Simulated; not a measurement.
Input (CCSD(T)/6-31G):

Input:
```yaml
crystal:
  periodic: [false, false, false]
  atoms:
    - {symbol: Si, position_ang: [-0.04116040, 0.00557533, -0.09268216]}
    - {symbol: H, position_ang: [0.36192716, 1.44513905, 0.31573958]}
    - {symbol: H, position_ang: [-1.19203177, 0.18280433, 0.92992068]}
    - {symbol: H, position_ang: [1.48015456, -0.22183166, -0.28114553]}
    - {symbol: H, position_ang: [-0.07380436, -1.48416638, 0.33303557]}
basis:
  gaussian:
    orbitals: 6-31G
magnetization: {spin_polarized: true, initial_magnetization: 2}
correlation: {method: ccsd_t, electrons: outside_noble_gas}
```

Output:

```
WARN dft: RAYON_NUM_THREADS=1 ignored (pool sized by the plan → 1); use --threads N
Functional definition: HF
integrals: 0.00 GiB planned
268 factors; integrals over basis functions are off by at most 1.8e-4 eV
mean field: 0.05 GiB planned
mean field evaluation 1: about -7918.2113 eV, gradient 6.3e0 eV
mean field evaluation 2: about -7918.2139 eV, gradient 6.3e0 eV
mean field evaluation 4: about -7918.7247 eV, gradient 8.1e-1 eV
mean field evaluation 8: about -7918.7395 eV, gradient 6.0e-3 eV
mean field evaluation 16: about -7918.7339 eV, gradient 3.1e-1 eV
mean field -7918.73952408 eV, -291.0083099956 hartree, gradient 1.3e-6 eV, S^2 2.041673; 0 other end points of the search recorded, 0 dependent functions left out
5 core orbitals not correlated
reference -7918.73952408 eV, -291.0083099956 hartree; 5, 3 occupied and 11, 13 virtual orbitals, 268 factors
second order -1.54344740 eV of doubles, -0.00000000 eV of singles
coupled cluster: 0.05 GiB planned
cycle   1  -1.98730930 eV  change   -4.4e-1 eV  update   6.4e-2
cycle   2  -2.26646013 eV  change   -2.8e-1 eV  update   3.2e-2
cycle   3  -2.28831684 eV  change   -2.2e-2 eV  update   9.2e-3
cycle   4  -2.29408013 eV  change   -5.8e-3 eV  update   2.2e-3
cycle   5  -2.29249299 eV  change    1.6e-3 eV  update   5.4e-4
cycle   6  -2.29320426 eV  change   -7.1e-4 eV  update   1.6e-4
cycle   7  -2.29322916 eV  change   -2.5e-5 eV  update   4.9e-5
cycle   8  -2.29317019 eV  change    5.9e-5 eV  update   1.7e-5
cycle   9  -2.29319398 eV  change   -2.4e-5 eV  update   4.8e-6
cycle  10  -2.29318823 eV  change    5.8e-6 eV  update   1.4e-6
perturbative correction -0.03831872 eV, -0.0014081871 hartree
Total energy: -7921.07103103 eV, -291.0939912956 hartree
```
